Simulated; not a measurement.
## A rate constant, worked out

An elementary step of CH₆N₂O, singlet (CH₃NO ([NH2][CH][O]) + NH₃ → CH₃NO ([NH][CH][OH]) + NH₃; H–N, H–N broken or loosened, H–N, O–H formed or tightened). The start structure is the complex of the reactants, bound by 0.37 eV, and the electronic barrier above it is 0.925 eV by CCSD(T) at an estimated basis limit (MP2 extrapolated from triple and quadruple zeta, plus CCSD(T) − MP2 in triple zeta). Computed with an electronic-structure code (basis: def2-TZVPP and def2-QZVPP); correlated methods freeze the cores. Extrapolation: Hartree–Fock as exp(−7.88 √X), correlation as X^−2.97. Harmonic wavenumbers at PBE0-D4/def2-TZVP, in cm⁻¹:

Start: 132, 134, 171, 204, 249, 449, 450, 625, 864, 1059, 1098, 1110, 1341, 1420, 1616, 1662, 1686, 1803, 2959, 3342, 3453, 3587, 3633, 3712.

Saddle: 641i, 205, 366, 429, 472, 639, 723, 738, 908, 1051, 1153, 1368, 1419, 1490, 1550, 1607, 1622, 1660, 1934, 2299, 2979, 3550, 3605, 3647.

(1) Work out the transition-state-theory rate constant at 600 K from these numbers alone (harmonic vibrations; rotation, path degeneracy and anharmonicity left out), and the Wigner tunnelling factor. Use 1 cm⁻¹ = 1.2398 × 10⁻⁴ eV and k_B = 8.617 × 10⁻⁵ eV/K.

The T1 diagnostic stays at or below 0.015.

Results:

(1) Zero-point energies, half the sums: start 36759/2 cm⁻¹ = 2.2788 eV; saddle, real modes only, 35414/2 cm⁻¹ = 2.1954 eV.
Barrier with zero-point energy: 0.925 + 2.1954 − 2.2788 = 0.8416 eV.
k_BT = 0.05170 eV, so the barrier is 16.28 k_BT.
Vibrational partition functions from the zero-point level, ln q = −Σ ln(1 − exp(−hν/k_BT)): start 7.031, saddle 3.410.
k = (k_BT/h) exp(ln q‡ − ln q) exp(−E0/k_BT), with log₁₀(k_BT/h in s⁻¹) = 13.10: log₁₀ k = 13.10 + (-3.621 − 16.28)/2.3026 = 4.46, so k ≈ 3 × 10^(4) s⁻¹.
Wigner factor: 1 + (hν‡/k_BT)²/24 = 1 + (1.54)²/24 = 1.10. A change of 1 kcal/mol (0.043 eV) in the barrier would change k by a factor of 2.3 at this temperature.

Labels in which every atom is bracketed show which atoms are joined, not bond orders.

For scale, one of the runs: CCSD(T)/def2-TZVPP, 208 basis functions (an equivalent command: `dft run in.yaml --threads 4`). Hardware: 4 CPU threads, shared host. Wall time 44 s; peak host memory 3 GiB.
